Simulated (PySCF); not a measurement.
Some computed properties have been withheld. Give your best values.

Species: fumaronitrile, C4H2N2.
Geometry (GFN2-xTB, Å), atoms numbered from 1 in this order:
```xyz
8
C4H2N2 angstrom
N     -2.3630   -1.5257    0.9292
C     -1.3668   -0.9830    0.7650
C     -0.1425   -0.3172    0.5690
C      0.1447    0.3195   -0.5750
C      1.3690    0.9855   -0.7712
N      2.3652    1.5281   -0.9354
H      0.5560   -0.3484    1.3959
H     -0.5536    0.3507   -1.4021
```

```tsv
property	level	value
point group of the GFN2-xTB geometry	GFN2-xTB	C2h
rotational constants A, B, C of the GFN2-xTB geometry	GFN2-xTB	46.496, 1.517, 1.469 GHz
dipole moment	B3LYP/def2-SVPD	?
HOMO energy	B3LYP/def2-SVPD	-8.74 eV
LUMO energy	B3LYP/def2-SVPD	-3.42 eV
lowest singlet excitation	TDDFT B3LYP/def2-SVPD	5.40 eV (230 nm, f = 0.512)
lowest triplet excitation (Tamm–Dancoff)	TDA B3LYP/def2-SVPD	3.12 eV
static isotropic polarisability	B3LYP/def2-SVPD	60.1 au
electronic spatial extent ⟨r²⟩ about the centre of nuclear charge	B3LYP/def2-SVPD	?
13C chemical shifts (computed TMS as zero) by class	GIAO PBE0/pcSseg-1	?
1H chemical shifts (computed TMS as zero) by class	GIAO PBE0/pcSseg-1	?
isotropic shieldings of nuclei other than C and H, by class	GIAO PBE0/pcSseg-1	-75 (N1/N6) ppm
largest of the computed one-bond spin–spin couplings (means over like bonds)	B3LYP/pcJ-1	13C–1H +182.8 (C3–H7 and 1 like it), 13C–13C +96.4 (C2–C3 and 1 like it), 13C–13C +89.4 (C3–C4), 15N–13C -22.6 (N1–C2 and 1 like it) Hz
core binding energies	ΔSCF SCAN, pcX-2 on the ionised atom, pcseg-1 elsewhere, spin-free X2C	?
```

The electronic properties come from PySCF, for the isolated species, density fitting.

(1) The electronic spatial extent ⟨r²⟩ about the centre of nuclear charge?

(2) What are the core binding energies?

(3) Give the dipole moment.

(4) What are the 13C chemical shifts (computed TMS as zero) by class?

(5) What are the 1H chemical shifts (computed TMS as zero) by class?

## Answers

(1) 713 bohr².

(2) C1s 293.0 (C2/C5), C1s 293.0 (C3/C4), N1s 405.6 (N1/N6) eV.

(3) 0.00 D.

(4) 127.7 (C3/C4), 120.8 (C2/C5) ppm.

(5) 6.23 (H7/H8) ppm.

The largest Löwdin shares of the HOMO are 0.19 on C4, 0.19 on C3, 0.18 on N1 and 0.18 on N6. The rotational constants make it an asymmetric top with κ = (2B − A − C)/(A − C) = -1.00, nearer the prolate limit (−1). The vertical singlet–triplet gap S1 − T1 is 2.28 eV (TDDFT singlet less Tamm–Dancoff triplet; S1: HOMO→LUMO, weight 0.93; T1: HOMO→LUMO, weight 0.97). Point group C2h forbids a permanent dipole, so the rigid molecule has no electric-dipole pure rotational spectrum. In wavenumbers S1 is 43600 cm⁻¹ (1 eV = 8065.54 cm⁻¹).

Time and hardware: 4 timed runs behind this (inputs of 8 atoms) needed 5.8 to 23 s of wall time each, on one thread (processor not recorded). Among them: PBE0/pcSseg-1 NMR shielding, 5.8 s; TDDFT B3LYP/def2-SVPD, 11 s; B3LYP/pcJ-1 indirect spin-spin coupling, 23 s. This isn't a like-for-like benchmark.
